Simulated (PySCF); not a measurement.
Isomers of C5H10S.

All values: PBE0/def2-SVPD (PySCF) at GFN2-xTB geometries, gas phase, one conformer each. Core orbitals are frozen in the response; Δα² is half the sum of the squared differences of the principal polarisabilities.

Question: Rank by polarisability anisotropy Δα, highest first.
A. `CC(C)(C)C=S`
B. `[CH3:1][CH2:2][CH:3]1[CH2:4][S:5][CH2:6]1` with C1–C2–C3–C4 -179°, C2–C3–C4–S5 135°, C3–C4–S5–C6 -11°, C4–S5–C6–C3 11°, C2–C3–C6–S5 -134°
C. `[CH3:1][S:2][C@@H:3]1[CH2:4][C@@H:5]1[CH3:6]` with C1–S2–C3–C4 157°
D. `[CH3:1][S:2][CH:3]1[CH2:4][CH2:5][CH2:6]1` with C1–S2–C3–C4 177°, S2–C3–C4–C5 -131°, C3–C4–C5–C6 12°, C4–C5–C6–C3 -12°, S2–C3–C6–C5 130°

Answer: A (4.18 Å³), D (3.75 Å³), B (3.42 Å³), C (2.97 Å³).

All values together:

| SMILES | μ (D) | HOMO (eV) | LUMO (eV) | α (Å³) | Δα (Å³) |
| --- | --- | --- | --- | --- | --- |
| CCC1CSC1 | 2.27 | -6.23 | 0.07 | 11.59 | 3.42 |
| CC(C)(C)C=S | 2.68 | -6.40 | -2.09 | 12.20 | 4.18 |
| CCC[C@@H]1CS1 | 2.03 | -6.49 | 0.17 | 11.79 | 3.07 |
| C[C@@H]1CC[C@H]1S | 1.75 | -6.68 | 0.33 | 11.77 | 3.00 |
| CSCC1CC1 | 1.83 | -6.23 | 0.61 | 11.79 | 3.39 |
| CC[C@@H]1CCS1 | 2.08 | -6.23 | -0.02 | 11.67 | 3.16 |
| CSC1CCC1 | 1.79 | -6.18 | 0.51 | 11.78 | 3.75 |
| CS[C@@H]1C[C@@H]1C | 1.71 | -6.22 | 0.52 | 11.78 | 2.97 |

Conformers: `[CH3:1][CH2:2][CH:3]1[CH2:4][S:5][CH2:6]1` with C1–C2–C3–C4 -179°, C2–C3–C4–S5 135°, C3–C4–S5–C6 -11°, C4–S5–C6–C3 11°, C2–C3–C6–S5 -134°; `[CH3:1][CH2:2][CH2:3][C@@H:4]1[CH2:5][S:6]1` with C1–C2–C3–C4 -179°, C2–C3–C4–C5 154°; `[CH3:1][C@@H:2]1[CH2:3][CH2:4][C@H:5]1[SH:6]` with C4–C5–S6–H -73°, C1–C2–C3–C4 -133°, C2–C3–C4–C5 13°, C3–C4–C5–S6 -131°, C1–C2–C5–C4 134°; `[CH3:1][S:2][CH2:3][CH:4]1[CH2:5][CH2:6]1` with C1–S2–C3–C4 -67°, S2–C3–C4–C5 168°; `[CH3:1][CH2:2][C@@H:3]1[CH2:4][CH2:5][S:6]1` with C1–C2–C3–C4 -73°, C2–C3–C4–C5 -130°, C3–C4–C5–S6 11°, C4–C5–S6–C3 -10°, C2–C3–S6–C5 131°; `[CH3:1][S:2][CH:3]1[CH2:4][CH2:5][CH2:6]1` with C1–S2–C3–C4 177°, S2–C3–C4–C5 -131°, C3–C4–C5–C6 12°, C4–C5–C6–C3 -12°, S2–C3–C6–C5 130°; `[CH3:1][S:2][C@@H:3]1[CH2:4][C@@H:5]1[CH3:6]` with C1–S2–C3–C4 157°.

Cost: 8 timed runs behind this (TDDFT PBE0/def2-SVPD; inputs of 16 atoms) needed 26 to 94 s of wall time each (median 39 s), on one thread of various Arm Neoverse and Intel Xeon processors (where recorded). Some hosts were shared with other jobs.
